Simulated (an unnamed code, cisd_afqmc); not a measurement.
System: C$_{2}$H$_{3}$S, charge 0, doublet. C2H3S (SMILES [CH]1CS1, doublet).
B3LYP-D3(BJ)/def2-TZVP minimum from the unnamed code:
```
C
H 1 1.0842
H 1 1.0866 2 114.91
C 1 1.4523 2 119.01 3 -154.95
H 4 1.0800 1 131.27 2 133.83
S 4 1.7250 5 127.44 1 -97.29
```
Charge 0, spin multiplicity 2.

Atomisation energy term by term, kcal/mol (programs: unnamed code, cisd_afqmc). UHF or UKS for unpaired electrons; spin-orbit terms are left out. Correlated methods leave the cores frozen. Rows without X2C or -DK are non-relativistic. The Monte Carlo rows (phaseless AFQMC, CISD trial, step 0.005/hartree) carry one-sigma bars that omit the constraint's bias. Outlying blocks are dropped, and bars are widened where a walk drifts. Over all cases where full CI ran beside it in this data, AFQMC minus full CI had a median of +0.1 mEh and passed +0.4 mEh in a tenth of the cases. CBS(X,Y): correlation extrapolated as X^-3, Hartree-Fock from the larger set (Q,5: extrapolated as (X+1)exp(-9√X)). A bracket is a step between two methods taken in the basis named. '+ core + X2C': CCSD(T) terms for core correlation (cc-pwCVTZ, 1s frozen past Ne) and scalar relativity (cc-pVTZ-DK). Where a partner has so few electrons that a lower coupled-cluster level is exact, that level stands in.

```csv
term,basis,kcal/mol
Hartree-Fock,"CBS(cc-pV(Q+d)Z,cc-pV(5+d)Z)",366.73
CCSD correlation,"CBS(cc-pV(Q+d)Z,cc-pV(5+d)Z)",137.17
(T),"CBS(cc-pV(Q+d)Z,cc-pV(5+d)Z)",11.77
CCSDT(Q) - CCSD(T),cc-pV(D+d)Z,0.72
core correlation,cc-pwCVTZ,2.51
scalar relativity,"X2C, cc-pVTZ-DK",-0.60
minus zero-point energy,"B3LYP-D3(BJ)/def2-TZVP, harmonic",-25.94
sum: D0,,492.4
```

The step beyond CCSD(T) by other levels: AFQMC/CISD in cc-pV(D+d)Z 0.98 ± 0.28 kcal/mol.
